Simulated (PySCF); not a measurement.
# C3H5F (allyl fluoride) at MP2/def2-TZVP

Aim: the vertical ionisation energy of C3H5F (allyl fluoride) at MP2/def2-TZVP, from 2 runs. Input form: a Python script.

Program for the calculation: PySCF 2.14.0.

3 further runs of the same task are left out: 3 set aside as unsound or not needed.

**1. Starting point**

C3H5F has 9 atoms, charge 0, and is taken as a singlet. As SMILES, `C=CCF`. The coordinates come from a PBE0-D4/def2-TZVP relaxation. This is one conformer, not always the lowest.

Bond lengths: C1–C2 1.324 Å, C2–C3 1.486 Å, C3–F4 1.387 Å, C1–H5 1.084 Å, C1–H6 1.086 Å, C2–H7 1.087 Å, C3–H8 1.096 Å, C3–H9 1.094 Å. Some angles: C1–C2–C3 123.6°, C2–C3–F4 110.3°, C1–C2–H7 120.6°, C3–C2–H7 115.9°, C2–C1–H5 121.7°, C2–C1–H6 121.3°, C2–C3–H8 111.1°, C2–C3–H9 111.2°, F4–C3–H8 106.9°, F4–C3–H9 108.2°.

**2. The energy at MP2/def2-TZVP**

calc.py reads:

```python
from pyscf import gto, mp

system = gto.M(
    atom=[
    ('C', (-0.578000, 1.122500, -0.608000)),
    ('C', (0.352500, 0.215400, -0.353400)),
    ('C', (0.200500, -0.852800, 0.668500)),
    ('F', (0.430500, -2.098200, 0.102300)),
    ('H', (-0.422500, 1.909200, -1.336700)),
    ('H', (-1.531700, 1.114000, -0.089100)),
    ('H', (1.299800, 0.230700, -0.886500)),
    ('H', (0.929800, -0.730800, 1.477200)),
    ('H', (-0.806800, -0.852300, 1.094700)),
],
    max_memory=1860,
    basis='def2-tzvp',
    verbose=3,
    charge=0,
)

calc0 = system.RHF()
calc0.conv_tol = 1e-10
calc0.kernel()
if not calc0.converged:
    calc0 = calc0.newton().run(calc0.mo_coeff, calc0.mo_occ)

pt = mp.MP2(calc0).run()
energy = pt.e_tot
print('E(%s) = %.9f' % ('MP2', energy))
```

Started as:

```sh
$ OMP_NUM_THREADS=1 python calc.py
```

Standard output:

```text
converged SCF energy = -216.010714418202
E(RMP2) = -216.813171631357  E_corr = -0.80245721315498
E(SCS-RMP2) = -216.815562000989  E_corr = -0.804847582787559
E(MP2) = -216.813171631
```

Run time: 8.4 s. Hardware: 1 thread of Intel Xeon Platinum 8488C (Sapphire Rapids), shared host; peak memory 0.89 GiB.

**3. The doublet cation**

input.py reads:

```python
from pyscf import gto, mp

mol = gto.Mole()
mol.atom = '''
C     -1.092262     2.121218    -1.148953
C      0.666128     0.407047    -0.667829
C      0.378890    -1.611558     1.263282
F      0.813527    -3.965023     0.193319
H     -0.798409     3.607865    -2.525997
H     -2.894494     2.105155    -0.168375
H      2.456266     0.435960    -1.675242
H      1.757067    -1.381012     2.791503
H     -1.524631    -1.610614     2.068683
'''
mol.unit = 'bohr'
mol.spin = 1
mol.charge = 1
mol.basis = 'def2-tzvp'
mol.max_memory = 1860
mol.verbose = 3
mol.build()

mf = mol.UHF()
mf.conv_tol = 1e-10
mf.kernel()
if not mf.converged:
    mf = mf.newton().run(mf.mo_coeff, mf.mo_occ)

pt = mp.MP2(mf).run()
etot = pt.e_tot
print('Final energy', etot)
```

Started as:

```sh
$ OMP_NUM_THREADS=1 python input.py
```

Standard output:

```text
converged SCF energy = -215.677173872379  <S^2> = 0.75546621  2S+1 = 2.0054588
E(UMP2) = -216.417951267587  E_corr = -0.740777395207978
E(SCS-UMP2) = -216.423192961551  E_corr = -0.746019089171853
Final energy -216.41795126758697
```

Wall time 33 s (1 thread of Intel Xeon Platinum 8488C (Sapphire Rapids), shared host); peak memory 1.2 GiB.

**4. Results**

Level: MP2/def2-TZVP.

```
                                                                  quantity          value
                                               singlet C3H5F: total energy  -216.81317 Eh
                       singlet C3H5F: dipole moment (Hartree–Fock density)         2.07 D
                        singlet C3H5F: HOMO energy (Hartree–Fock orbitals)      -10.53 eV
                        singlet C3H5F: LUMO energy (Hartree–Fock orbitals)        3.66 eV
                      singlet C3H5F: HOMO–LUMO gap (Hartree–Fock orbitals)       14.19 eV
                                         singlet C3H5F: correlation energy     -802.5 mEh
                                              doublet cation: total energy  -216.41795 Eh
doublet cation: HOMO energy (Hartree–Fock orbitals) (highest over α and β)      -19.62 eV
 doublet cation: LUMO energy (Hartree–Fock orbitals) (lowest over α and β)       -7.77 eV
                                        doublet cation: correlation energy     -740.8 mEh
                         doublet cation: ⟨S²⟩ of the reference determinant          0.755
                        vertical ionisation energy (to the doublet cation)      10.754 eV
```

In words: The vertical ionisation energy comes to 10.75 eV (248 kcal/mol). Mulliken charges (doublet cation) of the mean-field density run from -0.24 on F4 to +0.24 on H6; they depend strongly on the basis.
